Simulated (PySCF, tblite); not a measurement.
# C₃H₇NO: protonation, NMR shifts, electronic excitations

Wanted: protonation, NMR shifts, electronic excitations for C₃H₇NO (`CCC(N)=O`).

Computed with tblite 0.8.0 and PySCF 2.14.0 and routines of our own; the level stands in each step. Atoms count from 0.

## (1) The system as given

12 atoms, charge 0, multiplicity 1; geometry from: start built from the parent or by distance geometry.

## (2) Geometry optimisation with GFN2-xTB

The job: settings as JSON, then the geometry in Å.

```
{"job": {"kind": "relax", "xc": "GFN2-xTB", "basis": "xTB"}, "charge": 0, "multiplicity": 1}
C     -1.403600     0.062600    -0.317900
C     -0.144200    -0.715500    -0.475100
C      0.900800    -0.342800     0.597900
N      1.366600     0.949100     0.475800
O      1.261900    -1.095600     1.490800
H     -1.854700    -0.048000     0.681700
H     -1.251000     1.142900    -0.493400
H     -2.149000    -0.267800    -1.035500
H      0.313900    -0.579800    -1.445800
H     -0.352100    -1.797200    -0.341400
H      1.217600     1.502900    -0.330000
H      2.096100     1.187800     1.140900
```

Command:

```sh
$ OMP_NUM_THREADS=1 python redox_run.py task.json out
```

One launch serves the whole session: the jobs run in the order shown.

The log of the run:

```text
step      E/eV     max force
  0    -462.02782    1.907
  1    -462.09794    0.799
  2    -462.10856    0.412
  3    -462.11133    0.345
  4    -462.11306    0.113
  5    -462.11425    0.090
  6    -462.11505    0.105
  7    -462.11604    0.095
  8    -462.11677    0.067
  9    -462.11744    0.065
 10    -462.11806    0.064
 11    -462.11870    0.066
 12    -462.11928    0.067
 13    -462.11973    0.055
 14    -462.12008    0.047
 15    -462.12041    0.047
 16    -462.12077    0.046
 17    -462.12106    0.042
 18    -462.12124    0.031
 19    -462.12134    0.024
 20    -462.12140    0.019
 21    -462.12145    0.017
 22    -462.12148    0.018
 23    -462.12150    0.017
 24    -462.12153    0.012
 25    -462.12155    0.012
 26    -462.12157    0.015
 27    -462.12159    0.020
 28    -462.12163    0.025
 29    -462.12169    0.026
 30    -462.12175    0.023
 31    -462.12180    0.021
 32    -462.12184    0.019
 33    -462.12189    0.022
 34    -462.12195    0.020
 35    -462.12201    0.023
 36    -462.12208    0.030
 37    -462.12219    0.035
 38    -462.12233    0.046
 39    -462.12251    0.045
 40    -462.12266    0.031
 41    -462.12277    0.025
 42    -462.12285    0.028
 43    -462.12294    0.026
 44    -462.12300    0.020
 45    -462.12303    0.014
 46    -462.12307    0.018
 47    -462.12311    0.018
 48    -462.12316    0.019
 49    -462.12321    0.017
 50    -462.12325    0.022
 51    -462.12329    0.023
 52    -462.12333    0.021
 53    -462.12338    0.017
 54    -462.12343    0.022
 55    -462.12346    0.022
 56    -462.12350    0.019
 57    -462.12355    0.016
 58    -462.12358    0.019
 59    -462.12360    0.014
 60    -462.12361    0.009
```

Step by step: (not every step is listed)

| step | energy from step 0 (eV) | largest force (eV/Å) |
| --- | --- | --- |
| 0 | 0.0000 | 1.9070 |
| 1 | -0.0701 | 0.7988 |
| 2 | -0.0807 | 0.4119 |
| 3 | -0.0835 | 0.3449 |
| 4 | -0.0852 | 0.1135 |
| 5 | -0.0864 | 0.0900 |
| 6 | -0.0872 | 0.1054 |
| 7 | -0.0882 | 0.0945 |
| 8 | -0.0889 | 0.0673 |
| 12 | -0.0915 | 0.0668 |
| 16 | -0.0929 | 0.0465 |
| 20 | -0.0936 | 0.0188 |
| 24 | -0.0937 | 0.0122 |
| 28 | -0.0938 | 0.0253 |
| 32 | -0.0940 | 0.0194 |
| 36 | -0.0943 | 0.0301 |
| 40 | -0.0948 | 0.0307 |
| 44 | -0.0952 | 0.0204 |
| 48 | -0.0953 | 0.0192 |
| 52 | -0.0955 | 0.0212 |
| 55 | -0.0956 | 0.0223 |
| 56 | -0.0957 | 0.0190 |
| 57 | -0.0957 | 0.0160 |
| 58 | -0.0958 | 0.0187 |
| 59 | -0.0958 | 0.0139 |
| 60 | -0.0958 | 0.0087 |

Distances of close pairs at the start and the end, largest changes first:

| bond | before (Å) | after (Å) | change (Å) |
| --- | --- | --- | --- |
| C0–C1 | 1.489 | 1.528 | +0.040 |
| C1–C2 | 1.543 | 1.519 | -0.025 |
| C2–N3 | 1.379 | 1.355 | -0.024 |
| C1–H9 | 1.110 | 1.090 | -0.020 |
| C0–H6 | 1.105 | 1.088 | -0.017 |
| C0–H5 | 1.102 | 1.087 | -0.015 |
| N3–H10 | 0.989 | 1.004 | +0.014 |
| C2–O4 | 1.222 | 1.209 | -0.014 |

The end geometry stands in the next job.

## (3) Harmonic vibrations with GFN2-xTB

The job: settings as JSON, then the geometry in Å.

```
{"job": {"kind": "ir", "xc": "GFN2-xTB", "basis": "xTB"}, "charge": 0, "multiplicity": 1}
C     -1.428985     0.054065    -0.295381
C     -0.118334    -0.711890    -0.473554
C      0.870420    -0.325359     0.612717
N      1.461536     0.877486     0.412376
O      1.108266    -1.005063     1.583767
H     -1.860246    -0.163317     0.678561
H     -1.267437     1.127719    -0.366778
H     -2.141764    -0.239274    -1.062463
H      0.310594    -0.499152    -1.454684
H     -0.305783    -1.782584    -0.394526
H      1.264330     1.443631    -0.392393
H      2.109799     1.222366     1.100303
```

The log of the run:

```text
mode    cm-1     km/mol
  1      56.4      4.56
  2     198.7      0.95
  3     223.5     28.98
  4     286.1    202.19
  5     415.2      7.27
  6     511.0     13.97
  7     551.0     21.93
  8     679.4     21.57
  9     823.2      3.78
 10     837.8      7.11
 11    1010.7     20.32
 12    1041.4      6.53
 13    1079.7      2.08
 14    1090.4     18.32
 15    1223.5      7.94
 16    1288.4     84.33
 17    1308.3     76.68
 18    1410.2      0.58
 19    1455.6    107.44
 20    1471.3      5.49
 21    1497.2      3.18
 22    1502.6     11.07
 23    1771.9    518.11
 24    2976.8     32.39
 25    3014.6      2.39
 26    3032.2     53.61
 27    3036.7     34.13
 28    3048.5     22.09
 29    3474.5      9.38
 30    3550.2      4.28
ZPE 262.383  H(298)-E 281.477  G(298)-E 185.781 kJ/mol  S 320.97 J/(mol K)
```

The strongest bands and the atoms that carry them (share of the mass-weighted mode):

| cm⁻¹ | km/mol | atoms |
| --- | --- | --- |
| 286 | 202.2 | H10 57 %, H11 21 %, N3 12 % |
| 1288 | 84.3 | C2 34 %, H9 31 %, H11 11 % |
| 1308 | 76.7 | C1 26 %, C2 21 %, H8 20 %, H9 14 % |
| 1456 | 107.4 | H10 34 %, H11 28 %, N3 20 % |
| 1772 | 518.1 | C2 64 %, O4 33 % |
| 2977 | 32.4 | H8 92 % |
| 3032 | 53.6 | H6 72 %, H9 14 % |
| 3037 | 34.1 | H7 84 % |

## (4) Geometry optimisation at PBE0-D3(BJ)/def2-SVP

Settings changed since step 3:

```diff
@@ -1,2 +1,2 @@
-{"job": {"kind": "ir", "xc": "GFN2-xTB", "basis": "xTB"}, "charge": 0, "multiplicity": 1}
+{"job": {"xc": "PBE0", "basis": "def2-SVP", "d3": "d3bj", "grid": 1, "kind": "geom"}, "charge": 0, "multiplicity": 1}
 C     -1.428985     0.054065    -0.295381
```

The log of the run:

```text
step   0  E = -248.06912005  max force = 0.009264
step   1  E = -248.07005378  max force = 0.001882
step   2  E = -248.07008401  max force = 0.000329
step   3  E = -248.07012111  max force = 0.001767
step   4  E = -248.07018935  max force = 0.002607
step   5  E = -248.07021561  max force = 0.000420
step   6  E = -248.07022433  max force = 0.000674
step   7  E = -248.07024301  max force = 0.001502
step   8  E = -248.07031464  max force = 0.004272
step   9  E = -248.07066546  max force = 0.012084
step  10  E = -248.07083092  max force = 0.017239
step  11  E = -248.07142642  max force = 0.005113
step  12  E = -248.07175384  max force = 0.002449
step  13  E = -248.07194575  max force = 0.004696
step  14  E = -248.07208607  max force = 0.003939
step  15  E = -248.07221841  max force = 0.001453
step  16  E = -248.07223791  max force = 0.000950
step  17  E = -248.07224611  max force = 0.000481
step  18  E = -248.07225139  max force = 0.000639
step  19  E = -248.07225766  max force = 0.000536
step  20  E = -248.07226332  max force = 0.000391
optimisation converged
```

Wall time 1.7 min (1 thread of Arm Neoverse N1, shared host).

Step by step:

| step | energy from step 0 (eV) | largest force component (eV/Å) |
| --- | --- | --- |
| 0 | 0.0000 | 0.4764 |
| 1 | -0.0254 | 0.0968 |
| 2 | -0.0262 | 0.0169 |
| 3 | -0.0272 | 0.0909 |
| 4 | -0.0291 | 0.1341 |
| 5 | -0.0298 | 0.0216 |
| 6 | -0.0300 | 0.0347 |
| 7 | -0.0306 | 0.0772 |
| 8 | -0.0325 | 0.2197 |
| 9 | -0.0421 | 0.6214 |
| 10 | -0.0466 | 0.8865 |
| 11 | -0.0628 | 0.2629 |
| 12 | -0.0717 | 0.1259 |
| 13 | -0.0769 | 0.2415 |
| 14 | -0.0807 | 0.2026 |
| 15 | -0.0843 | 0.0747 |
| 16 | -0.0848 | 0.0489 |
| 17 | -0.0851 | 0.0247 |
| 18 | -0.0852 | 0.0329 |
| 19 | -0.0854 | 0.0276 |
| 20 | -0.0855 | 0.0201 |

Distances of close pairs at the start and the end, largest changes first:

| bond | before (Å) | after (Å) | change (Å) |
| --- | --- | --- | --- |
| C1–H9 | 1.090 | 1.104 | +0.015 |
| C0–C1 | 1.528 | 1.515 | -0.014 |
| C1–H8 | 1.092 | 1.104 | +0.013 |
| C0–H7 | 1.087 | 1.100 | +0.012 |
| C0–H5 | 1.087 | 1.099 | +0.012 |
| C0–H6 | 1.088 | 1.099 | +0.011 |
| C2–N3 | 1.355 | 1.361 | +0.006 |
| N3–H10 | 1.004 | 1.009 | +0.005 |

The final coordinates are the input of the step that follows.

| at the end point | value |
| --- | --- |
| rotational constants (GHz, main isotopes) | 9.942, 3.820, 2.858 |
| dipole moment (D) | 3.69 |

## (5) Harmonic vibrations (C3H7NO): PBE0-D3(BJ)/def2-SVP

The job: settings as JSON, then the geometry in Å.

```
{"job": {"xc": "PBE0", "basis": "def2-SVP", "d3": "d3bj", "grid": 2, "kind": "hessian"}, "charge": 0, "multiplicity": 1}
C     -1.510525    -0.723547     0.281616
C     -0.276568    -0.268869    -0.470202
C      0.714235     0.464294     0.420459
N      1.817527     0.936322    -0.222054
O      0.541484     0.619299     1.611048
H     -1.237027    -1.383281     1.116964
H     -2.044095     0.134545     0.714296
H     -2.199853    -1.264942    -0.382415
H     -0.544386     0.398017    -1.308757
H      0.247694    -1.126217    -0.928352
H      1.971238     0.795991    -1.209154
H      2.521199     1.415327     0.323414
```

The log of the run:

```text
coarse grid: 9752 points
cycle   1  E = -247.8891230966  dE =  6.050e-01  |g| = 8.288e-01  |ddm| = 3.452e+00
cycle   2  E = -247.4038245434  dE =  4.853e-01  |g| = 1.744e+00  |ddm| = 3.918e+00
cycle   3  E = -248.0277549482  dE = -6.239e-01  |g| = 1.920e-01  |ddm| = 3.087e+00
cycle   4  E = -248.0352117737  dE = -7.457e-03  |g| = 7.225e-02  |ddm| = 2.155e-01
cycle   5  E = -248.0362886754  dE = -1.077e-03  |g| = 1.403e-02  |ddm| = 5.816e-02
cycle   6  E = -248.0363312244  dE = -4.255e-05  |g| = 4.630e-03  |ddm| = 1.543e-02
cycle   7  E = -248.0363360154  dE = -4.791e-06  |g| = 9.825e-04  |ddm| = 5.482e-03
final grid: 93432 points
cycle   8  E = -248.0722857827  dE = -7.724e-06  |g| = 1.177e-02  |ddm| = 2.283e-02
cycle   9  E = -248.0722169989  dE =  6.878e-05  |g| = 2.203e-02  |ddm| = 3.331e-02
cycle  10  E = -248.0723140568  dE = -9.706e-05  |g| = 2.137e-03  |ddm| = 2.420e-02
cycle  11  E = -248.0723151071  dE = -1.050e-06  |g| = 8.825e-05  |ddm| = 2.303e-03
cycle  12  E = -248.0723151087  dE = -1.655e-09  |g| = 5.233e-05  |ddm| = 2.222e-04
cycle  13  E = -248.0723151094  dE = -6.274e-10  |g| = 1.208e-05  |ddm| = 7.557e-05
cycle  14  E = -248.0723151094  dE = -2.990e-11  |g| = 2.972e-06  |ddm| = 1.438e-05
converged SCF energy = -248.0723151094

mode    cm-1
  1       5.2
  2     205.0
  3     213.0
  4     257.8
  5     450.1
  6     503.7
  7     614.3
  8     641.5
  9     807.0
 10     821.4
 11    1001.8
 12    1083.6
 13    1086.8
 14    1128.5
 15    1269.9
 16    1284.7
 17    1394.0
 18    1424.2
 19    1442.7
 20    1459.8
 21    1472.5
 22    1596.1
 23    1858.8
 24    3051.4
 25    3072.5
 26    3099.0
 27    3169.1
 28    3174.9
 29    3630.8
 30    3773.9
ZPE 269.125  H(298)-E 288.490  G(298)-E 189.984 kJ/mol  S 330.39 J/(mol K)
```

It took 3.8 min on 1 thread of Arm Neoverse N1, shared host; peak memory 1.5 GiB.

Zero-point energy 269.12 kJ/mol (xTB gave 262.38).

## (6) Single point (C₃H₇NO): wB97X-D3(BJ)/def2-TZVP

Geometry: PBE0-D3(BJ)/def2-SVP.

Settings changed since step 5:

```diff
@@ -1,2 +1,2 @@
-{"job": {"xc": "PBE0", "basis": "def2-SVP", "d3": "d3bj", "grid": 2, "kind": "hessian"}, "charge": 0, "multiplicity": 1}
+{"job": {"kind": "sp", "xc": "wB97X", "basis": "def2-TZVP", "d3": "d3bj", "grid": 2}, "charge": 0, "multiplicity": 1}
 C     -1.510525    -0.723547     0.281616
```

The log of the run:

```text
coarse grid: 9752 points
cycle   1  E = -248.5849212569  dE =  7.981e-01  |g| = 8.587e-01  |ddm| = 2.426e+00
cycle   2  E = -248.4643575906  dE =  1.206e-01  |g| = 1.250e+00  |ddm| = 2.485e+00
cycle   3  E = -248.7354958458  dE = -2.711e-01  |g| = 7.258e-02  |ddm| = 1.675e+00
cycle   4  E = -248.7364420262  dE = -9.462e-04  |g| = 4.196e-02  |ddm| = 7.091e-02
cycle   5  E = -248.7368036800  dE = -3.617e-04  |g| = 7.531e-03  |ddm| = 3.681e-02
cycle   6  E = -248.7368261507  dE = -2.247e-05  |g| = 3.184e-03  |ddm| = 1.439e-02
cycle   7  E = -248.7368304226  dE = -4.272e-06  |g| = 1.107e-03  |ddm| = 9.171e-03
final grid: 93432 points
cycle   8  E = -248.7251624208  dE = -4.333e-05  |g| = 5.236e-03  |ddm| = 3.246e-02
cycle   9  E = -248.7251606722  dE =  1.749e-06  |g| = 6.459e-03  |ddm| = 8.008e-03
cycle  10  E = -248.7251676147  dE = -6.942e-06  |g| = 5.435e-04  |ddm| = 5.412e-03
cycle  11  E = -248.7251676858  dE = -7.120e-08  |g| = 2.537e-04  |ddm| = 5.276e-04
cycle  12  E = -248.7251677057  dE = -1.985e-08  |g| = 4.597e-05  |ddm| = 4.342e-04
cycle  13  E = -248.7251677073  dE = -1.633e-09  |g| = 1.218e-05  |ddm| = 2.055e-04
converged SCF energy = -248.7251677073
```

It took 14 s on 1 thread of Arm Neoverse N1, shared host; peak memory 0.68 GiB.

## (7) Geometry optimisation with GFN2-xTB

This step treats C₃H₈NO+, `CCC(=[NH2+])O`.

The job: settings as JSON, then the geometry in Å.

```
{"job": {"kind": "relax", "xc": "GFN2-xTB", "basis": "xTB"}, "charge": 1, "multiplicity": 1}
C     -1.494300    -0.729700     0.276300
C     -0.287300    -0.260200    -0.493200
C      0.731700     0.456700     0.423600
N      1.815000     0.950900    -0.242700
O      0.538300     0.615500     1.622400
H     -1.248000    -1.385000     1.108200
H     -2.043700     0.140400     0.703300
H     -2.188400    -1.255900    -0.377400
H     -0.535400     0.391200    -1.310000
H      0.238300    -1.128900    -0.923000
H      1.964300     0.792000    -1.216000
H      2.512700     1.408600     0.323300
H      0.125800     1.352700     0.364200
```

The log of the run:

```text
step      E/eV     max force
  0    -460.13822    3.282
  1    -460.27045    1.873
  2    -460.33850    1.243
  3    -460.42438    1.609
  4    -460.68033    4.089
  5    -460.99793    6.895
  6    -461.22982    8.845
  7    -461.24610    9.348
  8    -461.27129    9.045
  9    -461.26709    9.157
 10    -461.27801    8.891
 11    -461.28487    8.738
 12    -461.32200    7.844
 13    -461.37388    6.475
 14    -461.48229    6.268
 15    -461.73258    6.196
 16    -461.99653    6.126
 17    -462.26466    6.044
 18    -462.50949    6.062
 19    -462.71729    6.037
 20    -462.92684    5.536
 21    -463.15209    4.695
 22    -463.19824    3.629
 23    -463.35553    2.455
 24    -463.40368    1.828
 25    -463.53077    1.265
 26    -463.61422    1.483
 27    -463.66227    0.833
 28    -463.69709    0.544
 29    -463.73162    0.729
 30    -463.77466    0.660
 31    -463.81589    1.077
 32    -463.84932    1.216
 33    -463.89792    1.240
 34    -463.91214    0.655
 35    -463.93560    0.648
 36    -463.96753    0.806
 37    -464.01007    0.807
 38    -464.08830    1.246
 39    -464.12456    1.086
 40    -464.16698    1.356
 41    -464.20348    0.731
 42    -464.21762    0.727
 43    -464.23446    0.762
 44    -464.24377    0.673
 45    -464.25632    0.450
 46    -464.26213    0.270
 47    -464.26760    0.219
 48    -464.27312    0.260
 49    -464.27864    0.255
 50    -464.28345    0.232
 51    -464.28788    0.200
 52    -464.29263    0.314
 53    -464.29763    0.337
 54    -464.30179    0.300
 55    -464.30486    0.217
 56    -464.30800    0.183
 57    -464.31035    0.139
 58    -464.31170    0.105
 59    -464.31258    0.081
 60    -464.31349    0.082
 61    -464.31426    0.061
 62    -464.31476    0.076
 63    -464.31512    0.064
 64    -464.31556    0.073
 65    -464.31607    0.083
 66    -464.31652    0.056
 67    -464.31685    0.045
 68    -464.31719    0.054
 69    -464.31777    0.081
 70    -464.31874    0.113
 71    -464.31995    0.103
 72    -464.32103    0.100
 73    -464.32189    0.101
 74    -464.32263    0.089
 75    -464.32324    0.073
 76    -464.32363    0.074
 77    -464.32388    0.084
 78    -464.32415    0.095
 79    -464.32456    0.100
 80    -464.32503    0.091
 81    -464.32545    0.069
 82    -464.32569    0.063
 83    -464.32591    0.063
 84    -464.32620    0.065
 85    -464.32653    0.056
 86    -464.32671    0.037
 87    -464.32678    0.034
 88    -464.32682    0.040
 89    -464.32687    0.045
 90    -464.32693    0.048
 91    -464.32698    0.047
 92    -464.32703    0.046
 93    -464.32712    0.042
 94    -464.32732    0.060
 95    -464.32768    0.068
 96    -464.32823    0.073
 97    -464.32900    0.090
 98    -464.33009    0.117
 99    -464.33184    0.139
100    -464.33445    0.192
101    -464.33804    0.200
102    -464.33125    0.484
103    -464.34200    0.177
104    -464.34022    0.254
105    -464.34566    0.109
106    -464.34763    0.118
107    -464.34993    0.147
108    -464.35265    0.142
109    -464.35398    0.094
110    -464.35464    0.074
111    -464.35526    0.061
112    -464.35643    0.063
113    -464.35707    0.076
114    -464.35775    0.099
115    -464.35831    0.074
116    -464.35886    0.042
117    -464.35919    0.041
118    -464.35940    0.033
119    -464.35957    0.048
120    -464.35972    0.028
121    -464.35987    0.028
122    -464.35999    0.021
123    -464.36003    0.015
124    -464.36007    0.019
125    -464.36012    0.018
126    -464.36018    0.014
127    -464.36023    0.014
128    -464.36027    0.013
129    -464.36030    0.015
130    -464.36032    0.012
131    -464.36034    0.010
```

The steps of the relaxation: (not every step is listed)

| step | energy from step 0 (eV) | largest force (eV/Å) |
| --- | --- | --- |
| 0 | 0.0000 | 3.2819 |
| 1 | -0.1322 | 1.8726 |
| 2 | -0.2003 | 1.2428 |
| 3 | -0.2862 | 1.6094 |
| 4 | -0.5421 | 4.0894 |
| 5 | -0.8597 | 6.8946 |
| 6 | -1.0916 | 8.8454 |
| 7 | -1.1079 | 9.3481 |
| 8 | -1.1331 | 9.0450 |
| 19 | -2.5791 | 6.0369 |
| 30 | -3.6364 | 0.6601 |
| 41 | -4.0653 | 0.7314 |
| 52 | -4.1544 | 0.3135 |
| 63 | -4.1769 | 0.0641 |
| 74 | -4.1844 | 0.0890 |
| 85 | -4.1883 | 0.0564 |
| 96 | -4.1900 | 0.0731 |
| 107 | -4.2117 | 0.1474 |
| 118 | -4.2212 | 0.0331 |
| 126 | -4.2220 | 0.0144 |
| 127 | -4.2220 | 0.0137 |
| 128 | -4.2221 | 0.0127 |
| 129 | -4.2221 | 0.0148 |
| 130 | -4.2221 | 0.0124 |
| 131 | -4.2221 | 0.0100 |

Distances of close pairs at the start and the end, largest changes first:

| bond | before (Å) | after (Å) | change (Å) |
| --- | --- | --- | --- |
| C2–H12 | 1.083 | 1.909 | +0.826 |
| O4–H12 | 1.515 | 0.977 | -0.538 |
| C2–O4 | 1.225 | 1.288 | +0.064 |
| C2–N3 | 1.364 | 1.304 | -0.060 |
| C1–C2 | 1.547 | 1.487 | -0.059 |
| C0–H6 | 1.114 | 1.089 | -0.025 |
| C1–H8 | 1.074 | 1.095 | +0.021 |
| C0–C1 | 1.506 | 1.527 | +0.021 |

The end geometry stands in the next job.

## (8) Vibrational analysis with GFN2-xTB

The job: settings as JSON, then the geometry in Å.

```
{"job": {"kind": "ir", "xc": "GFN2-xTB", "basis": "xTB"}, "charge": 1, "multiplicity": 1}
C     -1.375895    -0.769599     0.331690
C     -0.513126     0.178480    -0.498083
C      0.822914     0.449535     0.097034
N      1.670178     1.244925    -0.494419
O      1.197074    -0.082491     1.209288
H     -0.918000    -1.753100     0.425283
H     -1.589583    -0.361335     1.318073
H     -2.330485    -0.909728    -0.167171
H     -1.031899     1.132817    -0.632972
H     -0.366575    -0.233704    -1.501598
H      1.456580     1.703794    -1.369298
H      2.578202     1.417559    -0.075022
H      0.529712    -0.668927     1.616186
```

The log of the run:

```text
mode    cm-1     km/mol
  1      61.5      1.52
  2     262.7      0.59
  3     270.8      1.16
  4     430.2      4.14
  5     493.5      0.75
  6     525.6     19.38
  7     573.3      7.05
  8     651.6     51.18
  9     712.3    373.63
 10     796.5     61.83
 11     839.3      4.23
 12     997.2     10.63
 13    1042.6     13.01
 14    1056.1      3.21
 15    1095.0    109.03
 16    1103.9     41.61
 17    1197.7      0.04
 18    1280.7      2.25
 19    1374.4    146.58
 20    1389.5     56.60
 21    1421.1     24.45
 22    1447.6    265.62
 23    1480.6     28.97
 24    1501.5     19.26
 25    1615.9    398.70
 26    2952.5      2.50
 27    2974.8      4.22
 28    3031.0      4.61
 29    3038.6     10.43
 30    3078.3      0.17
 31    3303.4    255.06
 32    3377.8    130.47
 33    3450.3    101.80
ZPE 292.055  H(298)-E 310.470  G(298)-E 216.470 kJ/mol  S 315.28 J/(mol K)
```

Which atoms move in the most intense modes:

| cm⁻¹ | km/mol | atoms |
| --- | --- | --- |
| 712 | 373.6 | H11 62 %, N3 14 %, H10 13 % |
| 1095 | 109.0 | H12 48 %, C1 14 % |
| 1374 | 146.6 | H9 23 %, H8 23 %, H11 22 %, H10 13 % |
| 1448 | 265.6 | C2 54 %, O4 20 % |
| 1616 | 398.7 | C2 60 %, N3 30 % |
| 3303 | 255.1 | H12 94 % |
| 3378 | 130.5 | H11 82 %, H10 13 % |
| 3450 | 101.8 | H10 80 %, H11 12 % |

## (9) Geometry optimisation at PBE0-D3(BJ)/def2-SVP

This step treats C3H8NO+, `CCC(=[NH2+])O`.

Settings changed since step 8:

```diff
@@ -1,2 +1,2 @@
-{"job": {"kind": "ir", "xc": "GFN2-xTB", "basis": "xTB"}, "charge": 1, "multiplicity": 1}
+{"job": {"xc": "PBE0", "basis": "def2-SVP", "d3": "d3bj", "grid": 1, "kind": "geom"}, "charge": 1, "multiplicity": 1}
 C     -1.375895    -0.769599     0.331690
```

The log of the run:

```text
step   0  E = -248.42327851  max force = 0.009403
step   1  E = -248.42418208  max force = 0.003091
step   2  E = -248.42423274  max force = 0.002556
step   3  E = -248.42425667  max force = 0.001128
step   4  E = -248.42426944  max force = 0.000268
optimisation converged
```

Run time: 27 s. Hardware: 1 thread of Arm Neoverse N1, shared host.

Step by step:

| step | energy from step 0 (eV) | largest force component (eV/Å) |
| --- | --- | --- |
| 0 | 0.0000 | 0.4835 |
| 1 | -0.0246 | 0.1589 |
| 2 | -0.0260 | 0.1314 |
| 3 | -0.0266 | 0.0580 |
| 4 | -0.0270 | 0.0138 |

Close pairs (by a distance rule), those that changed most:

| bond | before (Å) | after (Å) | change (Å) |
| --- | --- | --- | --- |
| C0–H6 | 1.089 | 1.103 | +0.014 |
| C0–H5 | 1.089 | 1.101 | +0.012 |
| C0–H7 | 1.086 | 1.098 | +0.012 |
| C1–H8 | 1.095 | 1.105 | +0.011 |
| C1–H9 | 1.095 | 1.103 | +0.008 |
| C0–C1 | 1.527 | 1.519 | -0.008 |
| C1–C2 | 1.487 | 1.493 | +0.005 |
| N3–H10 | 1.011 | 1.015 | +0.005 |

The next job starts from the end point, and lists it.

| at the end point | value |
| --- | --- |
| point group (found at 0.08 Å tolerance) | C1 |
| rotational constants (GHz, main isotopes) | 9.568, 3.776, 2.810 |

(Continued in part 2 of 4.)
